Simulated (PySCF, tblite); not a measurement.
# C4H8O: protonation, part 3 of 4

tblite 0.8.0 and PySCF 2.14.0. Atoms count from 0. The steps go on from the part before.

## 21. Protonation: PBE0-D3(BJ)/ma-def2-SVP

This step combines the energies above: geometries from PBE0-D3(BJ)/def2-SVP, zero-point and thermal terms from GFN2-xTB.

Job settings and geometry (Å):

```
{"job": {"kind": "pa", "geom": {"xc": "PBE0", "basis": "def2-SVP", "d3": "d3bj", "grid": 1}, "level": {"xc": "PBE0", "basis": "ma-def2-SVP", "d3": "d3bj"}}, "charge": 0, "multiplicity": 1}
C     -1.846548    -0.139527     0.748374
C     -0.409881    -0.546371     0.491885
C      0.478746     0.606420     0.070095
C      1.888944     0.254674    -0.339305
O      0.077808     1.745312     0.056319
H     -2.448296    -0.996667     1.083179
H     -1.898017     0.645347     1.516078
H     -2.306885     0.272378    -0.161397
H     -0.336723    -1.335842    -0.277288
H      0.048772    -0.992353     1.393687
H      2.362562    -0.419639     0.390411
H      1.868549    -0.278965    -1.303555
H      2.482041     1.170958    -0.450339
```

Output (the driver's rows laid out field by field):

```text
protonation site by site, PBE0-D3(BJ)/ma-def2-SVP // PBE0-D3(BJ)/def2-SVP

row 1
  formula                 C4H9O
  charge                  1
  multiplicity            1
  smiles                  CCC(C)=[OH+]
  kept                    yes
  pieces                  1
  point_group             C1
  atom                    4
  element                 O
  electronic              862.14
  enthalpy                842.35
  free_energy             809.21
  share_gas               1.0
```

Wall time 8.1 s (1 thread of Arm Neoverse V1, shared host); peak memory 0.56 GiB.

Energy given off on adding a proton (kJ/mol, gas phase, 298 K for the thermal columns):

```tsv
site	product	electronic	enthalpy	free energy
O4	CCC(C)=[OH+]	862.1	842.4	809.2
```

## 22. Single point (C4H8O): PBE0-D3(BJ)/pcseg-1

Geometry: PBE0-D3(BJ)/def2-SVP.

The job, as its differences from that of step 21:

```diff
@@ -1,2 +1,2 @@
-{"job": {"kind": "pa", "geom": {"xc": "PBE0", "basis": "def2-SVP", "d3": "d3bj", "grid": 1}, "level": {"xc": "PBE0", "basis": "ma-def2-SVP", "d3": "d3bj"}}, "charge": 0, "multiplicity": 1}
+{"job": {"kind": "sp", "xc": "PBE0", "basis": "pcseg-1", "d3": "d3bj", "grid": 2}, "charge": 0, "multiplicity": 1}
 C     -1.846548    -0.139527     0.748374
```

Log:

```text
coarse grid: 10392 points
cycle   1  E = -231.9960842864  dE =  4.644e-01  |g| = 7.394e-01  |ddm| = 3.319e+00
cycle   2  E = -231.6601615913  dE =  3.359e-01  |g| = 1.504e+00  |ddm| = 2.517e+00
cycle   3  E = -232.1089977459  dE = -4.488e-01  |g| = 1.425e-01  |ddm| = 1.902e+00
cycle   4  E = -232.1136916448  dE = -4.694e-03  |g| = 4.579e-02  |ddm| = 1.560e-01
cycle   5  E = -232.1141814871  dE = -4.898e-04  |g| = 6.562e-03  |ddm| = 4.324e-02
cycle   6  E = -232.1141897501  dE = -8.263e-06  |g| = 2.705e-03  |ddm| = 7.050e-03
final grid: 99016 points
cycle   7  E = -232.1554527542  dE = -1.746e-07  |g| = 1.335e-02  |ddm| = 2.327e-02
cycle   8  E = -232.1553601521  dE =  9.260e-05  |g| = 2.556e-02  |ddm| = 3.404e-02
cycle   9  E = -232.1554887772  dE = -1.286e-04  |g| = 2.252e-03  |ddm| = 2.339e-02
cycle  10  E = -232.1554899469  dE = -1.170e-06  |g| = 9.733e-05  |ddm| = 1.861e-03
cycle  11  E = -232.1554899486  dE = -1.670e-09  |g| = 5.548e-05  |ddm| = 1.866e-04
converged SCF energy = -232.1554899486
```

Wall time 2.9 s (1 thread of Arm Neoverse V1, shared host); peak memory 0.54 GiB.

## 23. Single point (C₄H₉O+): PBE0-D3(BJ)/pcseg-1

Geometry: PBE0-D3(BJ)/def2-SVP.

Job settings and geometry (Å):

```
{"job": {"kind": "sp", "xc": "PBE0", "basis": "pcseg-1", "d3": "d3bj", "grid": 2}, "charge": 1, "multiplicity": 1}
C     -1.810946    -0.053872     0.815647
C     -0.406046    -0.528832     0.498179
C      0.564954     0.518742     0.141266
C      1.915954     0.225044    -0.342438
O      0.251613     1.746179     0.230710
H     -2.437688    -0.908095     1.104457
H     -1.835728     0.639879     1.673388
H     -2.297513     0.413790    -0.055200
H     -0.374740    -1.281286    -0.312488
H      0.060858    -1.064378     1.351181
H      2.242179    -0.785045    -0.066487
H      1.874016     0.277257    -1.448677
H      2.630394     0.994186    -0.015924
H     -0.673716     1.876489     0.525746
```

Log:

```text
coarse grid: 11016 points
cycle   1  E = -232.3769834410  dE =  8.241e-01  |g| = 5.477e-01  |ddm| = 3.377e+00
cycle   2  E = -232.3067365554  dE =  7.025e-02  |g| = 8.339e-01  |ddm| = 1.036e+00
cycle   3  E = -232.4396353484  dE = -1.329e-01  |g| = 1.153e-01  |ddm| = 6.059e-01
cycle   4  E = -232.4422060277  dE = -2.571e-03  |g| = 3.807e-02  |ddm| = 1.226e-01
cycle   5  E = -232.4425186516  dE = -3.126e-04  |g| = 5.772e-03  |ddm| = 3.573e-02
cycle   6  E = -232.4425257411  dE = -7.090e-06  |g| = 1.790e-03  |ddm| = 6.831e-03
final grid: 104392 points
cycle   7  E = -232.4808374893  dE = -1.897e-05  |g| = 8.769e-03  |ddm| = 2.162e-02
cycle   8  E = -232.4808143267  dE =  2.316e-05  |g| = 1.401e-02  |ddm| = 1.651e-02
cycle   9  E = -232.4808535597  dE = -3.923e-05  |g| = 1.357e-03  |ddm| = 1.048e-02
cycle  10  E = -232.4808539542  dE = -3.944e-07  |g| = 9.360e-05  |ddm| = 1.012e-03
cycle  11  E = -232.4808539559  dE = -1.676e-09  |g| = 5.526e-05  |ddm| = 1.566e-04
converged SCF energy = -232.4808539559
```

Wall time 3.2 s (1 thread of Arm Neoverse V1, shared host); peak memory 0.55 GiB.

## 24. Protonation: PBE0-D3(BJ)/pcseg-1

This step combines the energies above: geometries from PBE0-D3(BJ)/def2-SVP, zero-point and thermal terms from GFN2-xTB.

Job settings and geometry (Å):

```
{"job": {"kind": "pa", "geom": {"xc": "PBE0", "basis": "def2-SVP", "d3": "d3bj", "grid": 1}, "level": {"xc": "PBE0", "basis": "pcseg-1", "d3": "d3bj"}}, "charge": 0, "multiplicity": 1}
C     -1.846548    -0.139527     0.748374
C     -0.409881    -0.546371     0.491885
C      0.478746     0.606420     0.070095
C      1.888944     0.254674    -0.339305
O      0.077808     1.745312     0.056319
H     -2.448296    -0.996667     1.083179
H     -1.898017     0.645347     1.516078
H     -2.306885     0.272378    -0.161397
H     -0.336723    -1.335842    -0.277288
H      0.048772    -0.992353     1.393687
H      2.362562    -0.419639     0.390411
H      1.868549    -0.278965    -1.303555
H      2.482041     1.170958    -0.450339
```

Output (the driver's rows laid out field by field):

```text
protonation site by site, PBE0-D3(BJ)/pcseg-1 // PBE0-D3(BJ)/def2-SVP

row 1
  formula                 C4H9O
  charge                  1
  multiplicity            1
  smiles                  CCC(C)=[OH+]
  kept                    yes
  pieces                  1
  point_group             C1
  atom                    4
  element                 O
  electronic              854.24
  enthalpy                834.45
  free_energy             801.31
  share_gas               1.0
```

It took 6.2 s on 1 thread of Arm Neoverse V1, shared host; peak memory 0.55 GiB.

Energy given off on adding a proton (kJ/mol, gas phase, 298 K for the thermal columns):

```tsv
site	product	electronic	enthalpy	free energy
O4	CCC(C)=[OH+]	854.2	834.5	801.3
```

## 25. Single point (C4H8O): PBE0-D3(BJ)/ma-def2-TZVP

Geometry: PBE0-D3(BJ)/def2-SVP.

The job, as its differences from that of step 24:

```diff
@@ -1,2 +1,2 @@
-{"job": {"kind": "pa", "geom": {"xc": "PBE0", "basis": "def2-SVP", "d3": "d3bj", "grid": 1}, "level": {"xc": "PBE0", "basis": "pcseg-1", "d3": "d3bj"}}, "charge": 0, "multiplicity": 1}
+{"job": {"kind": "sp", "xc": "PBE0", "basis": "ma-def2-TZVP", "d3": "d3bj", "grid": 2}, "charge": 0, "multiplicity": 1}
 C     -1.846548    -0.139527     0.748374
```

Log:

```text
coarse grid: 10392 points
cycle   1  E = -232.1639915874  dE =  4.621e-01  |g| = 8.103e-01  |ddm| = 2.516e+00
cycle   2  E = -231.7578859693  dE =  4.061e-01  |g| = 1.657e+00  |ddm| = 6.857e+00
cycle   3  E = -232.2916058205  dE = -5.337e-01  |g| = 1.735e-01  |ddm| = 6.459e+00
cycle   4  E = -232.2980826637  dE = -6.477e-03  |g| = 5.829e-02  |ddm| = 1.648e-01
cycle   5  E = -232.2988495642  dE = -7.669e-04  |g| = 8.187e-03  |ddm| = 5.621e-02
cycle   6  E = -232.2988620538  dE = -1.249e-05  |g| = 3.294e-03  |ddm| = 1.039e-02
cycle   7  E = -232.2988643693  dE = -2.315e-06  |g| = 8.178e-04  |ddm| = 3.912e-03
final grid: 99016 points
cycle   8  E = -232.2894645205  dE = -4.166e-05  |g| = 1.133e-02  |ddm| = 1.064e-01
cycle   9  E = -232.2894036432  dE =  6.088e-05  |g| = 2.129e-02  |ddm| = 2.198e-02
cycle  10  E = -232.2894887959  dE = -8.515e-05  |g| = 2.272e-03  |ddm| = 1.609e-02
cycle  11  E = -232.2894898562  dE = -1.060e-06  |g| = 1.772e-04  |ddm| = 2.034e-03
cycle  12  E = -232.2894898632  dE = -7.009e-09  |g| = 6.043e-05  |ddm| = 2.758e-04
converged SCF energy = -232.2894898632
```

It took 8.7 s on 1 thread of Arm Neoverse V1, shared host; peak memory 0.66 GiB.

## 26. Single point (C₄H₉O+): PBE0-D3(BJ)/ma-def2-TZVP

Geometry: PBE0-D3(BJ)/def2-SVP.

Job settings and geometry (Å):

```
{"job": {"kind": "sp", "xc": "PBE0", "basis": "ma-def2-TZVP", "d3": "d3bj", "grid": 2}, "charge": 1, "multiplicity": 1}
C     -1.810946    -0.053872     0.815647
C     -0.406046    -0.528832     0.498179
C      0.564954     0.518742     0.141266
C      1.915954     0.225044    -0.342438
O      0.251613     1.746179     0.230710
H     -2.437688    -0.908095     1.104457
H     -1.835728     0.639879     1.673388
H     -2.297513     0.413790    -0.055200
H     -0.374740    -1.281286    -0.312488
H      0.060858    -1.064378     1.351181
H      2.242179    -0.785045    -0.066487
H      1.874016     0.277257    -1.448677
H      2.630394     0.994186    -0.015924
H     -0.673716     1.876489     0.525746
```

Log:

```text
coarse grid: 11016 points
cycle   1  E = -232.5609279415  dE =  8.062e-01  |g| = 6.008e-01  |ddm| = 2.605e+00
cycle   2  E = -232.4744311855  dE =  8.650e-02  |g| = 9.305e-01  |ddm| = 1.180e+00
cycle   3  E = -232.6301068355  dE = -1.557e-01  |g| = 1.284e-01  |ddm| = 5.981e-01
cycle   4  E = -232.6332249456  dE = -3.118e-03  |g| = 4.294e-02  |ddm| = 1.211e-01
cycle   5  E = -232.6335982200  dE = -3.733e-04  |g| = 8.052e-03  |ddm| = 3.534e-02
cycle   6  E = -232.6336116630  dE = -1.344e-05  |g| = 2.216e-03  |ddm| = 9.689e-03
cycle   7  E = -232.6336127629  dE = -1.100e-06  |g| = 3.600e-04  |ddm| = 2.055e-03
final grid: 104392 points
cycle   8  E = -232.6208939447  dE = -6.396e-05  |g| = 8.849e-03  |ddm| = 1.002e-01
cycle   9  E = -232.6208764952  dE =  1.745e-05  |g| = 1.306e-02  |ddm| = 1.434e-02
cycle  10  E = -232.6209096534  dE = -3.316e-05  |g| = 1.869e-03  |ddm| = 8.774e-03
cycle  11  E = -232.6209102945  dE = -6.411e-07  |g| = 1.706e-04  |ddm| = 1.232e-03
cycle  12  E = -232.6209103014  dE = -6.901e-09  |g| = 5.072e-05  |ddm| = 1.948e-04
converged SCF energy = -232.6209103014
```

Wall time 9.6 s (1 thread of Arm Neoverse V1, shared host); peak memory 0.68 GiB.

## 27. Protonation: PBE0-D3(BJ)/ma-def2-TZVP

This step combines the energies above: geometries from PBE0-D3(BJ)/def2-SVP, zero-point and thermal terms from GFN2-xTB.

Job settings and geometry (Å):

```
{"job": {"kind": "pa", "geom": {"xc": "PBE0", "basis": "def2-SVP", "d3": "d3bj", "grid": 1}, "level": {"xc": "PBE0", "basis": "ma-def2-TZVP", "d3": "d3bj"}}, "charge": 0, "multiplicity": 1}
C     -1.846548    -0.139527     0.748374
C     -0.409881    -0.546371     0.491885
C      0.478746     0.606420     0.070095
C      1.888944     0.254674    -0.339305
O      0.077808     1.745312     0.056319
H     -2.448296    -0.996667     1.083179
H     -1.898017     0.645347     1.516078
H     -2.306885     0.272378    -0.161397
H     -0.336723    -1.335842    -0.277288
H      0.048772    -0.992353     1.393687
H      2.362562    -0.419639     0.390411
H      1.868549    -0.278965    -1.303555
H      2.482041     1.170958    -0.450339
```

Output (the driver's rows laid out field by field):

```text
protonation site by site, PBE0-D3(BJ)/ma-def2-TZVP // PBE0-D3(BJ)/def2-SVP

row 1
  formula                 C4H9O
  charge                  1
  multiplicity            1
  smiles                  CCC(C)=[OH+]
  kept                    yes
  pieces                  1
  point_group             C1
  atom                    4
  element                 O
  electronic              870.14
  enthalpy                850.35
  free_energy             817.22
  share_gas               1.0
```

Run time: 18 s. Hardware: 1 thread of Arm Neoverse V1, shared host; peak memory 0.68 GiB.

Energy given off on adding a proton (kJ/mol, gas phase, 298 K for the thermal columns):

```tsv
site	product	electronic	enthalpy	free energy
O4	CCC(C)=[OH+]	870.1	850.4	817.2
```

## 28. Single point (C4H8O): HF/def2-TZVP

Geometry: PBE0-D3(BJ)/def2-SVP.

The job, as its differences from that of step 27:

```diff
@@ -1,2 +1,2 @@
-{"job": {"kind": "pa", "geom": {"xc": "PBE0", "basis": "def2-SVP", "d3": "d3bj", "grid": 1}, "level": {"xc": "PBE0", "basis": "ma-def2-TZVP", "d3": "d3bj"}}, "charge": 0, "multiplicity": 1}
+{"job": {"kind": "sp", "xc": "HF", "basis": "def2-TZVP", "grid": 2}, "charge": 0, "multiplicity": 1}
 C     -1.846548    -0.139527     0.748374
```

Log:

```text
final grid: 99016 points
cycle   1  E = -230.9433795018  dE =  8.472e-01  |g| = 7.582e-01  |ddm| = 2.443e+00
cycle   2  E = -231.0149377539  dE = -7.156e-02  |g| = 6.284e-01  |ddm| = 1.039e+00
cycle   3  E = -231.0840855803  dE = -6.915e-02  |g| = 6.936e-02  |ddm| = 6.207e-01
cycle   4  E = -231.0862897523  dE = -2.204e-03  |g| = 1.763e-02  |ddm| = 1.251e-01
cycle   5  E = -231.0864667650  dE = -1.770e-04  |g| = 7.882e-03  |ddm| = 5.694e-02
cycle   6  E = -231.0865100087  dE = -4.324e-05  |g| = 3.373e-03  |ddm| = 2.718e-02
cycle   7  E = -231.0865166704  dE = -6.662e-06  |g| = 1.034e-03  |ddm| = 1.147e-02
cycle   8  E = -231.0865173439  dE = -6.735e-07  |g| = 1.800e-04  |ddm| = 2.706e-03
cycle   9  E = -231.0865173630  dE = -1.912e-08  |g| = 5.427e-05  |ddm| = 3.714e-04
cycle  10  E = -231.0865173644  dE = -1.395e-09  |g| = 1.283e-05  |ddm| = 1.071e-04
converged SCF energy = -231.0865173644
```

Wall time 2.5 s (1 thread of Arm Neoverse V1, shared host); peak memory 0.55 GiB.

## 29. Single point (C4H9O+): HF/def2-TZVP

Geometry: PBE0-D3(BJ)/def2-SVP.

Job settings and geometry (Å):

```
{"job": {"kind": "sp", "xc": "HF", "basis": "def2-TZVP", "grid": 2}, "charge": 1, "multiplicity": 1}
C     -1.810946    -0.053872     0.815647
C     -0.406046    -0.528832     0.498179
C      0.564954     0.518742     0.141266
C      1.915954     0.225044    -0.342438
O      0.251613     1.746179     0.230710
H     -2.437688    -0.908095     1.104457
H     -1.835728     0.639879     1.673388
H     -2.297513     0.413790    -0.055200
H     -0.374740    -1.281286    -0.312488
H      0.060858    -1.064378     1.351181
H      2.242179    -0.785045    -0.066487
H      1.874016     0.277257    -1.448677
H      2.630394     0.994186    -0.015924
H     -0.673716     1.876489     0.525746
```

Log:

```text
final grid: 104392 points
cycle   1  E = -231.2934768318  dE =  1.320e+00  |g| = 6.664e-01  |ddm| = 2.448e+00
cycle   2  E = -231.3937739459  dE = -1.003e-01  |g| = 3.461e-01  |ddm| = 7.401e-01
cycle   3  E = -231.4185743840  dE = -2.480e-02  |g| = 8.218e-02  |ddm| = 2.441e-01
cycle   4  E = -231.4203783780  dE = -1.804e-03  |g| = 2.621e-02  |ddm| = 9.361e-02
cycle   5  E = -231.4205519626  dE = -1.736e-04  |g| = 4.919e-03  |ddm| = 2.704e-02
cycle   6  E = -231.4205676699  dE = -1.571e-05  |g| = 1.513e-03  |ddm| = 8.352e-03
cycle   7  E = -231.4205691425  dE = -1.473e-06  |g| = 3.969e-04  |ddm| = 2.733e-03
cycle   8  E = -231.4205692399  dE = -9.746e-08  |g| = 9.468e-05  |ddm| = 7.650e-04
cycle   9  E = -231.4205692441  dE = -4.175e-09  |g| = 1.824e-05  |ddm| = 1.567e-04
converged SCF energy = -231.4205692441
```

Run time: 2.6 s. Hardware: 1 thread of Arm Neoverse V1, shared host; peak memory 0.66 GiB.

## 30. Protonation: HF/def2-TZVP

This step combines the energies above: geometries from PBE0-D3(BJ)/def2-SVP, zero-point and thermal terms from GFN2-xTB.

Job settings and geometry (Å):

```
{"job": {"kind": "pa", "geom": {"xc": "PBE0", "basis": "def2-SVP", "d3": "d3bj", "grid": 1}, "level": {"xc": "HF", "basis": "def2-TZVP"}}, "charge": 0, "multiplicity": 1}
C     -1.846548    -0.139527     0.748374
C     -0.409881    -0.546371     0.491885
C      0.478746     0.606420     0.070095
C      1.888944     0.254674    -0.339305
O      0.077808     1.745312     0.056319
H     -2.448296    -0.996667     1.083179
H     -1.898017     0.645347     1.516078
H     -2.306885     0.272378    -0.161397
H     -0.336723    -1.335842    -0.277288
H      0.048772    -0.992353     1.393687
H      2.362562    -0.419639     0.390411
H      1.868549    -0.278965    -1.303555
H      2.482041     1.170958    -0.450339
```

Output (the driver's rows laid out field by field):

```text
protonation site by site, HF/def2-TZVP // PBE0-D3(BJ)/def2-SVP

row 1
  formula                 C4H9O
  charge                  1
  multiplicity            1
  smiles                  CCC(C)=[OH+]
  kept                    yes
  pieces                  1
  point_group             C1
  atom                    4
  element                 O
  electronic              877.05
  enthalpy                857.26
  free_energy             824.12
  share_gas               1.0
```

Run time: 5.2 s. Hardware: 1 thread of Arm Neoverse V1, shared host; peak memory 0.66 GiB.

Energy given off on adding a proton (kJ/mol, gas phase, 298 K for the thermal columns):

```tsv
site	product	electronic	enthalpy	free energy
O4	CCC(C)=[OH+]	877.0	857.3	824.1
```

## 31. Single point (C₄H₈O): OPBE/def2-TZVP

Geometry: PBE0-D3(BJ)/def2-SVP.

The job, as its differences from that of step 30:

```diff
@@ -1,2 +1,2 @@
-{"job": {"kind": "pa", "geom": {"xc": "PBE0", "basis": "def2-SVP", "d3": "d3bj", "grid": 1}, "level": {"xc": "HF", "basis": "def2-TZVP"}}, "charge": 0, "multiplicity": 1}
+{"job": {"kind": "sp", "xc": "OPBE", "basis": "def2-TZVP", "grid": 2}, "charge": 0, "multiplicity": 1}
 C     -1.846548    -0.139527     0.748374
```

Log:

```text
coarse grid: 10392 points
cycle   1  E = -232.3082402297  dE =  3.512e-01  |g| = 8.733e-01  |ddm| = 2.573e+00
cycle   2  E = -231.3638936839  dE =  9.443e-01  |g| = 2.219e+00  |ddm| = 2.328e+01
cycle   3  E = -232.4395673705  dE = -1.076e+00  |g| = 3.649e-01  |ddm| = 2.248e+01
cycle   4  E = -232.4694551015  dE = -2.989e-02  |g| = 1.140e-01  |ddm| = 3.436e-01
cycle   5  E = -232.4722287116  dE = -2.774e-03  |g| = 2.397e-02  |ddm| = 1.283e-01
cycle   6  E = -232.4723604499  dE = -1.317e-04  |g| = 9.186e-03  |ddm| = 3.781e-02
cycle   7  E = -232.4723792982  dE = -1.885e-05  |g| = 1.924e-03  |ddm| = 7.948e-03
cycle   8  E = -232.4723801166  dE = -8.184e-07  |g| = 3.705e-04  |ddm| = 3.034e-03
final grid: 99016 points
cycle   9  E = -232.4519074592  dE = -9.456e-05  |g| = 2.447e-02  |ddm| = 1.042e-01
cycle  10  E = -232.4511116169  dE =  7.958e-04  |g| = 6.838e-02  |ddm| = 1.104e-01
cycle  11  E = -232.4520150686  dE = -9.035e-04  |g| = 3.964e-03  |ddm| = 8.731e-02
cycle  12  E = -232.4520185866  dE = -3.518e-06  |g| = 7.543e-04  |ddm| = 4.495e-03
cycle  13  E = -232.4520187260  dE = -1.393e-07  |g| = 1.650e-04  |ddm| = 1.092e-03
cycle  14  E = -232.4520187324  dE = -6.408e-09  |g| = 5.888e-05  |ddm| = 2.493e-04
converged SCF energy = -232.4520187324
```

Wall time 19 s (1 thread of Arm Neoverse V1, shared host); peak memory 0.55 GiB.

## 32. Single point (C₄H₉O+): OPBE/def2-TZVP

Geometry: PBE0-D3(BJ)/def2-SVP.

Job settings and geometry (Å):

```
{"job": {"kind": "sp", "xc": "OPBE", "basis": "def2-TZVP", "grid": 2}, "charge": 1, "multiplicity": 1}
C     -1.810946    -0.053872     0.815647
C     -0.406046    -0.528832     0.498179
C      0.564954     0.518742     0.141266
C      1.915954     0.225044    -0.342438
O      0.251613     1.746179     0.230710
H     -2.437688    -0.908095     1.104457
H     -1.835728     0.639879     1.673388
H     -2.297513     0.413790    -0.055200
H     -0.374740    -1.281286    -0.312488
H      0.060858    -1.064378     1.351181
H      2.242179    -0.785045    -0.066487
H      1.874016     0.277257    -1.448677
H      2.630394     0.994186    -0.015924
H     -0.673716     1.876489     0.525746
```

Log:

```text
coarse grid: 11016 points
cycle   1  E = -232.7232671382  dE =  6.402e-01  |g| = 6.638e-01  |ddm| = 2.608e+00
cycle   2  E = -232.4790043363  dE =  2.443e-01  |g| = 1.309e+00  |ddm| = 1.161e+00
cycle   3  E = -232.7985004290  dE = -3.195e-01  |g| = 2.565e-01  |ddm| = 8.258e-01
cycle   4  E = -232.8133693851  dE = -1.487e-02  |g| = 6.324e-02  |ddm| = 2.053e-01
cycle   5  E = -232.8141009481  dE = -7.316e-04  |g| = 2.093e-02  |ddm| = 5.145e-02
cycle   6  E = -232.8141956885  dE = -9.474e-05  |g| = 6.429e-03  |ddm| = 1.985e-02
cycle   7  E = -232.8142059708  dE = -1.028e-05  |g| = 1.134e-03  |ddm| = 5.347e-03
cycle   8  E = -232.8142062492  dE = -2.784e-07  |g| = 2.433e-04  |ddm| = 9.983e-04
final grid: 104392 points
cycle   9  E = -232.7896115365  dE = -1.458e-04  |g| = 2.017e-02  |ddm| = 1.067e-01
cycle  10  E = -232.7892606669  dE =  3.509e-04  |g| = 4.716e-02  |ddm| = 3.651e-02
cycle  11  E = -232.7896850119  dE = -4.243e-04  |g| = 2.784e-03  |ddm| = 2.742e-02
cycle  12  E = -232.7896867332  dE = -1.721e-06  |g| = 5.756e-04  |ddm| = 2.021e-03
cycle  13  E = -232.7896868128  dE = -7.963e-08  |g| = 1.261e-04  |ddm| = 4.659e-04
cycle  14  E = -232.7896868169  dE = -4.088e-09  |g| = 3.990e-05  |ddm| = 1.275e-04
converged SCF energy = -232.7896868169
```

Wall time 21 s (1 thread of Arm Neoverse V1, shared host); peak memory 0.55 GiB.

## 33. Protonation: OPBE/def2-TZVP

This step combines the energies above: geometries from PBE0-D3(BJ)/def2-SVP, zero-point and thermal terms from GFN2-xTB.

Job settings and geometry (Å):

```
{"job": {"kind": "pa", "geom": {"xc": "PBE0", "basis": "def2-SVP", "d3": "d3bj", "grid": 1}, "level": {"xc": "OPBE", "basis": "def2-TZVP"}}, "charge": 0, "multiplicity": 1}
C     -1.846548    -0.139527     0.748374
C     -0.409881    -0.546371     0.491885
C      0.478746     0.606420     0.070095
C      1.888944     0.254674    -0.339305
O      0.077808     1.745312     0.056319
H     -2.448296    -0.996667     1.083179
H     -1.898017     0.645347     1.516078
H     -2.306885     0.272378    -0.161397
H     -0.336723    -1.335842    -0.277288
H      0.048772    -0.992353     1.393687
H      2.362562    -0.419639     0.390411
H      1.868549    -0.278965    -1.303555
H      2.482041     1.170958    -0.450339
```

Output (the driver's rows laid out field by field):

```text
protonation site by site, OPBE/def2-TZVP // PBE0-D3(BJ)/def2-SVP

row 1
  formula                 C4H9O
  charge                  1
  multiplicity            1
  smiles                  CCC(C)=[OH+]
  kept                    yes
  pieces                  1
  point_group             C1
  atom                    4
  element                 O
  electronic              886.55
  enthalpy                866.76
  free_energy             833.62
  share_gas               1.0
```

It took 39 s on 1 thread of Arm Neoverse V1, shared host; peak memory 0.55 GiB.

Energy given off on adding a proton (kJ/mol, gas phase, 298 K for the thermal columns):

```tsv
site	product	electronic	enthalpy	free energy
O4	CCC(C)=[OH+]	886.5	866.8	833.6
```

(Continued in part 4 of 4.)
